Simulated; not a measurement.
C4H7N, SMILES `C#CCCN`. Charge 0, multiplicity 1.

Cartesian coordinates in Å:
```
C 1.662 1.018 -2.025
C 0.715 0.649 -1.386
C -0.409 0.192 -0.589
C 0.023 -0.408 0.746
N -1.145 -0.867 1.476
H 2.497 1.345 -2.598
H -0.984 -0.557 -1.143
H -1.088 1.034 -0.408
H 0.635 0.330 1.284
H 0.667 -1.269 0.550
H -0.871 -1.385 2.301
H -1.701 -0.081 1.793
```

**Question.** Give the diagnostics of a CCSD(T)/def2-TZVPP run (frozen core). (Best estimate.)

**Answer.** The calculation gave: T1 = 0.0104, largest single amplitude 0.010, largest double 0.036, (T) share of the correlation energy 4.2 %, 9 CCSD cycles. The RHF solution is stable towards an unrestricted one. T1 lies under the customary mark of 0.02 for closed shells.
